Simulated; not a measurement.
Results at the PBE0-D4/def2-TZVP geometry: zero-point energy (PBE0-D4/def2-TZVP) 208.6 kJ/mol; HOMO energy (B3LYP/def2-TZVPP) -7.54 eV; LUMO energy (PBE/def2-TZVPP) -1.22 eV.

Q: Which molecule gave them?
A. `FC1=CCC1`
B. `FC1=CCCC1`
C. `CC1(F)C=C1`
D. `FC1C=CC1`

A: D. The others give `CC1(F)C=C1`: 201.4, -7.87, -1.33; `FC1=CCCC1`: 287.7, -6.60, -0.26; `FC1=CCC1`: 209.0, -6.89, -0.34.

B3LYP here is the variant with VWN-RPA as its local correlation; programs differ in this.

Wall times of runs on species here: PBE0-D4/def2-TZVP vibrational analysis (4 runs), 3.4 to 5 min each. They ran on 2 to 4 threads of Arm Neoverse V1 (where recorded). Some shared hosts; development build.
